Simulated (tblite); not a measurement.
Species: C₅H₉O (doublet state).
SMILES with atom numbers: `[CH3:1][CH2:2][CH2:3][CH:4][CH:5]=[O:6]` (hydrogens: H7, H8, H9 on C1; H10, H11 on C2; H12, H13 on C3; H14 on C4; H15 on C5)

Geometry (GFN2-xTB, Å), atoms numbered from 1 in this order:
```
atom  x, y, z in Å
C1     2.2706    0.1153    0.0609
C2     0.8900   -0.0490    0.6824
C3    -0.1972   -0.1392   -0.3939
C4    -1.5481   -0.3394    0.1506
C5    -2.6825    0.2716   -0.4356
O6    -2.6494    1.0406   -1.3921
H7     2.5158   -0.7417   -0.5629
H8     3.0282    0.2027    0.8362
H9     2.3075    1.0105   -0.5554
H10    0.6764    0.8042    1.3290
H11    0.8689   -0.9500    1.2993
H12   -0.2030    0.7491   -1.0320
H13    0.0477   -0.9905   -1.0458
H14   -1.6790   -0.9818    1.0085
H15   -3.6503    0.0056    0.0288
```

Method: GFN2-xTB as coded in tblite; computed harmonic values from a numerical Hessian at the method's own geometry, unscaled. The method is semi-empirical: single wavenumbers can be off by several per cent or more. One conformer, not necessarily the lowest. Open shells enter through the occupations alone, without spin polarisation, and single modes of such species can be off by tens of per cent.

Harmonic wavenumbers (cm⁻¹): 37.3, 82.3, 155.1, 234.6, 251.0, 308.5, 395.5, 599.2, 676.6, 770.2, 848.6, 891.1, 932.5, 1011.5, 1058.9, 1095.3, 1104.7, 1171.5, 1195.2, 1247.2, 1261.2, 1335.8, 1378.8, 1400.2, 1416.9, 1420.3, 1488.9, 1500.2, 1502.6, 1577.4, 2780.0, 2862.1, 2967.6, 2978.0, 2990.3, 3033.2, 3038.2, 3042.5, 3082.5.

A = 10843, B = 1515, C = 1393 MHz; mass 85.065 u (most abundant isotopes); point group C1, symmetry number 1; spin multiplicity 2.

Zero-point energy?

½Σν̃ = 27562 cm⁻¹ = 329.71 kJ/mol.

Entropy at 273.15 K, 1 bar (ideal gas, RRHO, classical rotation)?

Translation 162.45, rotation 112.06, vibration 76.00, spin (R ln 2) 5.76: S = 356.3 J/(mol K).

And Cp and H(273.15 K) − H(0)?

Cp = 107.64 J/(mol K), of which vibrations give 74.38 (their classical limit is 39 R = 324.3); H(273.15 K) − H(0) = 19.62 kJ/mol without the zero-point energy, 10.54 from vibrations.

Blend soft modes into free rotors: weight 1/[1 + (100 cm⁻¹/ν̃)⁴] for the oscillator and the rest for a rotor with moment μB/(μ + B), μ = h/(8π²ν), B = 10⁻⁴⁴ kg m². What vibrational entropy results?

67.95 J/(mol K) in place of 76.00, which changes −T·S at 273.15 K by +2.20 kJ/mol.

How do the functions run with temperature in this model?

```json
{"T (K)": "100", "S (J/(mol K))": "274.1", "Cp (J/(mol K))": "64.0", "H − H(0) (kJ/mol)": "4.86", "G − H(0) (kJ/mol)": "-22.55", "ln q(vib)": "1.44"}
{"T (K)": "200", "S (J/(mol K))": "326.0", "Cp (J/(mol K))": "88.1", "H − H(0) (kJ/mol)": "12.48", "G − H(0) (kJ/mol)": "-52.72", "ln q(vib)": "3.24"}
{"T (K)": "300", "S (J/(mol K))": "366.7", "Cp (J/(mol K))": "115.5", "H − H(0) (kJ/mol)": "22.62", "G − H(0) (kJ/mol)": "-87.40", "ln q(vib)": "4.96"}
{"T (K)": "500", "S (J/(mol K))": "439.6", "Cp (J/(mol K))": "173.4", "H − H(0) (kJ/mol)": "51.66", "G − H(0) (kJ/mol)": "-168.16", "ln q(vib)": "8.32"}
{"T (K)": "800", "S (J/(mol K))": "535.5", "Cp (J/(mol K))": "234.2", "H − H(0) (kJ/mol)": "113.55", "G − H(0) (kJ/mol)": "-314.84", "ln q(vib)": "13.33"}
{"T (K)": "1000", "S (J/(mol K))": "590.8", "Cp (J/(mol K))": "261.3", "H − H(0) (kJ/mol)": "163.25", "G − H(0) (kJ/mol)": "-427.58", "ln q(vib)": "16.53"}
```

q(vib) and H(0) count from the zero-point level.

Hindered rotation and anharmonicity are outside this model. Other conformers, if any are populated, would add a mixing term that is left out. The structure is chiral; the term R ln 2 for an equal mix with its mirror image is left out.

Time: 0.51 s of wall time. Hardware: an Arm Neoverse N1 with one thread, no GPU, shared host with 64 logical CPUs at a one-minute load of 54. This covers the Hessian and the dipole derivatives.
